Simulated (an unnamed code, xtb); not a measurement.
Ranking isomers of C3H6ClF

5 gas-phase structures of C3H6ClF, found in a search over its isomers (lower ones may exist). Each was relaxed with GFN2-xTB; where two conformers were screened, the lower at r2SCAN-D4/def2-SVP is listed:

A. `CC[C@H](F)Cl`, a singlet
B. `C[C@H](Cl)CF`, a singlet
C. `FCCCCl`, a singlet
D. `C[C@H](F)CCl`, a singlet
E. `CC(C)(F)Cl`, a singlet

Q: Estimate their order in r2SCAN-D4/def2-SVP energy at these geometries, lowest first.

A: Calculated order at r2SCAN-D4/def2-SVP: E (0.000), A (0.260), D (0.314), B (0.368), C (0.447) eV.

Energies above the lowest of each column, in eV; the last columns are at PBE0-D3(BJ)/def2-SVP geometries and were run for some of them only (a dash: not run or not comparable):

| structure | GFN2-xTB | HF/STO-3G | r2SCAN-D4/def2-SVP | PBE0-D3(BJ)/def2-SVP | CCSD(T)/def2-SVP + ΔMP2/def2-TZVPP |
| --- | --- | --- | --- | --- | --- |
| E | 0.000 | 0.000 | 0.000 | 0.000 | 0.000 |
| A | 0.223 | 0.154 | 0.260 | 0.215 | 0.220 |
| D | 0.214 | 0.296 | 0.314 | 0.254 | 0.215 |
| B | 0.195 | 0.331 | 0.368 | 0.299 | 0.257 |
| C | 0.270 | 0.351 | 0.447 | – | – |

Every level run on E puts it lowest or level with the lowest. CCSD(T)/def2-SVP + ΔMP2/def2-TZVPP orders those it was run on as E (0.000), D (0.215), A (0.220), B (0.257) eV. Less than 1 kcal/mol parts D and A; A and B, so the order within those pairs means little. Flexible structures stand in one conformer each, not always the lowest. Frequencies (PBE0-D3(BJ)/def2-SVP) were run for A, B, D, E alone. ΔMP2 is the change of the MP2 energy from the smaller to the larger basis.

Over these structures GFN2-xTB departs from r2SCAN-D4/def2-SVP by 0.063 eV on average once a common shift is removed. The r2SCAN-D4/def2-SVP energy: about 2 s on a shared host (unnamed code).

Hardware used for the timed runs behind this: 2 threads of Arm Neoverse V1. The machines were shared, and the unnamed code was a development build.
